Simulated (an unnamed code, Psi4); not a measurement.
Reaction (SMILES): O(C)C(C)C → [CH](C)C + C[O] (CH3O) (the C-O bond breaks)

Wanted: bond dissociation energy (electronic), in kcal/mol. Terms: 6-31G* and kin with 6d, 5d where marked; no dispersion term unless named; valence correlation only; UHF or UKS for open shells; non-relativistic; spin-orbit terms left out. Basis-set limits of correlation are two-point, X^-3; Hartree-Fock from the larger set. The bracket is a focal-point correction in the basis named. Ab initio and DFT rows: single points at B3LYP-D3(BJ) geometries (unnamed code).

```csv
species,coefficient,"E at wB97X-D/6-31G* (Psi4), Eh","E at PBE0/def2-TZVPD (unnamed code), Eh"
COC(C)C,-1,-233.58756,-233.46849
C[CH]C,+1,-118.43586,-118.36702
C[O] (CH3O),+1,-115.00954,-114.96935
```

Coupled cluster (unnamed code) is a level with limits of its own, used here on species with T1 under 0.025 (0.045 for open shells) and stable references: RI-MP2/CBS(cc-pVTZ,cc-pVQZ)+[CCSD(T)-MP2]/cc-pVTZ. Value to compare with, RI-MP2/CBS(cc-pVTZ,cc-pVQZ)+[CCSD(T)-MP2]/cc-pVTZ (unnamed code): 93.3 kcal/mol. 1 Eh = 627.5095 kcal/mol.

Work the quantity out at each level, and compare with RI-MP2/CBS(cc-pVTZ,cc-pVQZ)+[CCSD(T)-MP2]/cc-pVTZ (unnamed code).


- wB97X-D/6-31G*: the sum of coefficient times E is 0.14216 Eh, or 89.21 kcal/mol. Result: 89.2 kcal/mol. Its difference against RI-MP2/CBS(cc-pVTZ,cc-pVQZ)+[CCSD(T)-MP2]/cc-pVTZ (unnamed code) is -4.1 kcal/mol.
- PBE0/def2-TZVPD: the sum of coefficient times E is 0.13212 Eh, or 82.91 kcal/mol. Result: 82.9 kcal/mol. Its difference against RI-MP2/CBS(cc-pVTZ,cc-pVQZ)+[CCSD(T)-MP2]/cc-pVTZ (unnamed code) is -10.4 kcal/mol.
